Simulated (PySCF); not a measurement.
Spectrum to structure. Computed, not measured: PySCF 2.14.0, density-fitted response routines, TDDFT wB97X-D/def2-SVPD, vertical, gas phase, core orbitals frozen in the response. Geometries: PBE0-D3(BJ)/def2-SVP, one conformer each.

```json
{"state": "S1", "E (eV)": "5.45", "f": "0.025"}
{"state": "S2", "E (eV)": "6.25", "f": "0.026"}
{"state": "S3", "E (eV)": "6.47", "f": "0.0014"}
{"state": "S4", "E (eV)": "6.59", "f": "0.0079"}
{"state": "S5", "E (eV)": "6.73", "f": "0.021"}
{"state": "S6", "E (eV)": "6.80", "f": "0.0010"}
```

Orbital energies (eV): HOMO-3 -9.84, HOMO-2 -9.58, HOMO-1 -9.28, HOMO -8.01, LUMO 1.91, LUMO+1 2.38, LUMO+2 2.82.

Question: Which structure fits? All have the formula C8H11N.
A. `C#C[C@@H]1C=CCN1CC`
B. `CN(C)c1ccccc1`
C. `CNc1ccc(C)cc1`

Answer: A. Its S1, at 5.45 eV, is the highest among the candidates; the nearest of the others has S1 at 4.73 eV. S1 is HOMO→LUMO (96%). Löwdin shares by element: HOMO nitrogen 51%, carbon 23% or more (atoms not listed hold the other 26%); LUMO carbon 68% or more (atoms not listed hold the other 32%). At the same level the other candidates give, for their lowest levels:
- `CN(C)c1ccccc1`: 4.73 eV (f 0.047); 5.45 eV (f 0.251); 5.71 eV (f 0.045); 6.57 eV (f 0.001); 6.59 eV (f 0.018); T1 3.94 eV; HOMO -7.24, LUMO 1.72 eV
- `CNc1ccc(C)cc1`: 4.65 eV (f 0.044); 5.48 eV (f 0.267); 5.67 eV (f 0.003); 6.27 eV (f 0.009); 6.48 eV (f 0.005); HOMO -7.21, LUMO 1.68 eV
Triplets come from the Tamm–Dancoff approximation.

Cost: 3 timed runs behind this (TDDFT wB97X-D/def2-SVPD; inputs of 20 atoms) took 87 s to 2.7 min of wall time each, on one thread of AMD EPYC 7R43 (where recorded). Some hosts were shared with other jobs.
